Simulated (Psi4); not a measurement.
# OH (SMILES [OH]) at UM06-2X/def2-TZVP (density fitting with cc-pvtz-jkfit, sweep point 4)

What is the vertical doublet–quartet gap of OH at UM06-2X/def2-TZVP (density fitting with cc-pvtz-jkfit, sweep point 4)? The job is set up through a Python script.

The results are computed with Psi4 1.11.

2 further runs of the same task are left out: 2 set aside as unsound or not needed.

## Step 1: Starting point

The species is OH (2 atoms), meant as a doublet with charge 0. As SMILES, `[OH]`. The coordinates come from a GFN2-xTB relaxation.

Bond lengths: O1–H2 0.963 Å.

## Step 2: A single-point energy at UM06-2X/def2-TZVP (density fitting with cc-pvtz-jkfit, sweep point 4)

The input, run.py:

```python
import psi4

psi4.set_memory('1600 MB')
psi4.set_num_threads(1)
psi4.set_output_file('output.dat', False)

mol = psi4.geometry("""
0 2
O      0.411770    -0.131830     0.212430
H     -0.411770     0.131830    -0.212430
symmetry c1
""")

psi4.set_options({
    'basis': 'def2-TZVP',
    'reference': 'uks',
    'puream': True,
    'scf_type': 'df',
    'dft_radial_points': 99,
    'dft_spherical_points': 590,
    'df_basis_scf': 'cc-pvtz-jkfit',
    'maxiter': 100,
})

result = psi4.energy('M06-2X')
print('E =', round(result, 9))
```

On the command line:

```sh
$ python run.py
```

output.dat, shortened:

```text
[...]
  Running in c1 symmetry.
[...]
  Nuclear repulsion =    4.394007617076014
[...]
  Multiplicity = 2
[...]
  Nalpha       = 5
  Nbeta        = 4
[...]
    Number of basis functions: 37
[...]
   @DF-UKS iter   1:   -75.70208670920600   -4.85142e-01   7.36996e-03 DIIS/ADIIS
[...]
   @DF-UKS iter   8:   -75.73193674445965   -2.83653e-09   1.53021e-07 DIIS
[...]
   @S^2 Observed:                7.526559332E-01
[...]
    Orbital Energies [Eh]
    ---------------------
    Alpha Occupied:
       1A    -19.693067     2A     -1.146893     3A     -0.565960
       4A     -0.503566     5A     -0.440194
    Alpha Virtual:
       6A      0.061720     7A      0.428368     8A      0.460416
       9A      0.467602    10A      0.473525    11A      0.599842
      12A      1.245031    13A      1.267923    14A      1.481636
      15A      1.485082    16A      1.618890    17A      2.090552
      18A      2.110357    19A      2.155008    20A      2.553529
      21A      2.589999    22A      2.605069    23A      2.703053
      24A      3.690382    25A      5.086201    26A      5.087045
[...]
  @DF-UKS Final Energy:   -75.73193674445965
   => Energetics <=
    Nuclear Repulsion Energy =              4.3940076170760136
    One-Electron Energy =                -112.7079412904103606
    Two-Electron Energy =                  36.8289699304362728
    DFT Exchange-Correlation Energy =      -4.2469730015615896
    Empirical Dispersion Energy =           0.0000000000000000
    VV10 Nonlocal Energy =                  0.0000000000000000
    Total Energy =                        -75.7319367444596594
[...]
 Multipole Moments:
 ------------------------------------------------------------------------------------
     Multipole            Electronic (a.u.)      Nuclear  (a.u.)        Total (a.u.)
 ------------------------------------------------------------------------------------
 L = 1.  Multiply by 2.5417464519 to convert [e a0] to [Debye]
 Dipole X            :          0.0000000            0.0000000            0.0000000
 Dipole Y            :          0.0000000            0.0000000            0.0000000
 Dipole Z            :          0.1456082           -0.8493960           -0.7037878
 Magnitude           :                                                    0.7037878
[...]
```

On the terminal:

```text
E = -75.731936744
```

It took 4.2 s on 1 thread of Intel Xeon 6975P-C (Granite Rapids), shared host; peak memory 0.5 GiB.

## Step 3: The quartet

The input, calc.py:

```python
import psi4

psi4.set_memory('1600 MB')
psi4.set_num_threads(1)
psi4.core.set_output_file('run.log', False)

molecule = psi4.geometry("""
0 4
O      0.411770    -0.131830     0.212430
H     -0.411770     0.131830    -0.212430
units angstrom
symmetry c1
""")

options = {'basis': 'def2-TZVP', 'reference': 'uks', 'puream': True, 'scf_type': 'df', 'dft_radial_points': 99, 'dft_spherical_points': 590, 'df_basis_scf': 'cc-pvtz-jkfit', 'maxiter': 100}
psi4.set_options(options)

e_tot, wfn = psi4.energy("M06-2X", molecule=molecule, return_wfn=True)
print(f'M06-2X energy: {e_tot:.10f} Eh')
for k, v in sorted(psi4.core.scalar_variables().items()):
    print(f'{k:45s} {v:18.10f}')
```

On the command line:

```sh
$ python calc.py
```

run.log, shortened:

```text
[...]
  Running in c1 symmetry.
[...]
  Nuclear repulsion =    4.394007617076014
[...]
  Multiplicity = 4
[...]
  Nalpha       = 6
  Nbeta        = 3
[...]
    Number of basis functions: 37
[...]
   @DF-UKS iter   1:   -75.41165037358748   -1.94706e-01   5.66264e-03 DIIS/ADIIS
[...]
   @DF-UKS iter   7:   -75.43295935477873   -7.95799e-09   4.30680e-07 DIIS
[...]
   @S^2 Observed:                3.753888831E+00
[...]
    Orbital Energies [Eh]
    ---------------------
    Alpha Occupied:
       1A    -19.944880     2A     -1.378606     3A     -0.768885
       4A     -0.719225     5A     -0.719225     6A     -0.116998
    Alpha Virtual:
       7A      0.338059     8A      0.350492     9A      0.350492
      10A      0.359233    11A      0.519366    12A      1.135171
      13A      1.135171    14A      1.304733    15A      1.304733
      16A      1.499337    17A      1.962147    18A      1.962147
      19A      2.023494    20A      2.373971    21A      2.373971
      22A      2.413319    23A      2.523526    24A      3.511620
      25A      4.875322    26A      4.875322    27A      4.879636
[...]
  @DF-UKS Final Energy:   -75.43295935477873
   => Energetics <=
    Nuclear Repulsion Energy =              4.3940076170760136
    One-Electron Energy =                -110.7974775427386902
    Two-Electron Energy =                  35.1395333212062440
    DFT Exchange-Correlation Energy =      -4.1690227503222950
    Empirical Dispersion Energy =           0.0000000000000000
    VV10 Nonlocal Energy =                  0.0000000000000000
    Total Energy =                        -75.4329593547787312
[...]
 Multipole Moments:
 ------------------------------------------------------------------------------------
     Multipole            Electronic (a.u.)      Nuclear  (a.u.)        Total (a.u.)
 ------------------------------------------------------------------------------------
 L = 1.  Multiply by 2.5417464519 to convert [e a0] to [Debye]
 Dipole X            :          0.0000000            0.0000000            0.0000000
 Dipole Y            :          0.0000000            0.0000000            0.0000000
 Dipole Z            :          2.0439047           -0.8493960            1.1945087
 Magnitude           :                                                    1.1945087
[...]
```

The script printed:

```text
M06-2X energy: -75.4329593548 Eh
CURRENT ENERGY                                    -75.4329593548
CURRENT REFERENCE ENERGY                          -75.4329593548
DD SOLVATION ENERGY                                 0.0000000000
DFT FUNCTIONAL TOTAL ENERGY                       -75.4329593548
DFT TOTAL ENERGY                                  -75.4329593548
DFT VV10 ENERGY                                     0.0000000000
DFT XC ENERGY                                      -4.1690227503
GRID ELECTRONS ALPHA                                5.9999999991
GRID ELECTRONS BETA                                 2.9999999991
GRID ELECTRONS TOTAL                                8.9999999981
NUCLEAR REPULSION ENERGY                            4.3940076171
ONE-ELECTRON ENERGY                              -110.7974775427
PCM POLARIZATION ENERGY                             0.0000000000
PE ENERGY                                           0.0000000000
SCF ITERATION ENERGY                              -75.4329593548
SCF ITERATIONS                                      7.0000000000
SCF TOTAL ENERGY                                  -75.4329593548
TWO-ELECTRON ENERGY                                35.1395333212
XC GRID RADIAL POINTS                              99.0000000000
XC GRID SPHERICAL POINTS                          590.0000000000
XC GRID TOTAL POINTS                           113600.0000000000
```

Wall time 3.3 s (1 thread of Intel Xeon 6975P-C (Granite Rapids), shared host); peak memory 0.5 GiB.

## Step 4: Results

At UM06-2X/def2-TZVP (density fitting with cc-pvtz-jkfit, sweep point 4):

| quantity | value |
| --- | --- |
| doublet: total energy | -75.73194 Eh |
| doublet: dipole moment | 1.79 D |
| doublet: HOMO energy (highest over α and β) | -11.01 eV |
| doublet: LUMO energy (lowest over α and β) | -2.66 eV |
| doublet: ⟨S²⟩ | 0.753 |
| quartet: total energy | -75.43296 Eh |
| quartet: dipole moment | 3.04 D |
| quartet: HOMO energy (highest over α and β) | -3.18 eV |
| quartet: ⟨S²⟩ | 3.754 |
| vertical energy of the quartet above the doublet | 8.136 eV |

**Reading.** At this shape the quartet lies 8.14 eV (188 kcal/mol) above the doublet.
